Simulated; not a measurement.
**Scan of Al2H2 (H-bridged), singlet**

Starting geometry (PBE0/def2-TZVP stationary point for this spin, not checked as a minimum):

```csv
atom,x (Å),y (Å),z (Å)
Al,0.0000,0.0925,1.2647
Al,0.0000,-0.0193,-1.3669
H,0.0000,-0.6882,2.6804
H,0.0000,-1.2711,0.0548
```

From there all distances are scaled together; atoms are numbered as listed. Energies are in kcal/mol, counted from the starting geometry at the same level.

Basis 6-31G. Correlated methods freeze the noble-gas cores. R marks a restricted (for open shells ROHF) determinant. Active spaces: valence = (8e, 10o) chosen from the atoms' valence shells.

Runs in a small pair space aren't shown, since their orbitals change along the scan.

Full CI is exact within this basis and frozen core; it isn't the basis-set limit.

```csv
scale of all distances,full CI,unpaired electrons (full CI),error RMP2,error CISD,error RCCSDT,error RCCSDTQ,error CASSCF (valence space),error MRCISD (valence space)
0.871,35.7,0.15,-1.4,-0.6,0.0,0.0,0.8,0.0
1.000,0.0,0.14,0.0,0.0,0.0,0.0,0.0,0.0
1.138,3.9,0.17,2.5,1.1,0.0,0.0,-0.6,0.0
1.317,28.6,0.24,6.8,3.0,0.1,0.0,-0.8,0.0
1.502,56.1,0.40,11.9,5.6,0.1,0.0,-1.2,0.2
1.722,83.0,0.79,19.2,10.2,0.2,0.0,-2.4,0.4
2.004,106.4,1.76,31.5,19.9,0.3,0.0,-4.2,0.1
2.401,121.1,3.22,50.9,38.5,0.2*,0.0*,-5.9,-0.3
```

An asterisk marks runs whose energy the program itself flagged as in doubt.

Unpaired electrons are Σ n²(2−n)² over natural occupations. Errors are those of relative energies. In total energy the starting point itself misses full CI by: RMP2 20.9, CISD 6.3, RCCSDT 0.2, RCCSDTQ 0.0, CASSCF (valence space) 13.5, MRCISD (valence space) 0.5 kcal/mol.

Spread of the error over the points with a reference, to 2.401 (largest less smallest): RCCSDTQ 0.0, RCCSDT 0.3, MRCISD (valence space) 0.7, CASSCF (valence space) 6.7, CISD 39.2, RMP2 52.3 kcal/mol.

CASSCF lacks dynamic correlation, of which the bound molecule has more, so its curve rises 5.9 kcal/mol too little out to 2.401. CISD is cut at a fixed excitation level from one determinant, and lies 38.5 kcal/mol too high at 2.401.

Time and hardware: 177 timed runs behind this (inputs of 4 atoms; 2 unconverged or failed) lasted 0.27 s to 11 min of wall time each (median 3.5 s), on one thread of Arm Neoverse V1. Among them: CCSD(T)/6-31G (14 runs), 0.27 to 36 s each; PBE0/6-31G (14 runs), 0.6 to 23 s each; CCSDT(Q)/6-31G (13 runs), 0.75 to 60 s each; PBE/6-31G (8 runs), 0.63 to 16 s each; CCSDTQ/6-31G (8 runs), 7.5 to 45 s each. Launch command: `dft run in.yaml --threads 1 --pin off --events-out ev --progress --plain --max-ram 2393MiB`. This isn't a like-for-like benchmark. The hosts were shared, so the times are rough. The program was a development build.
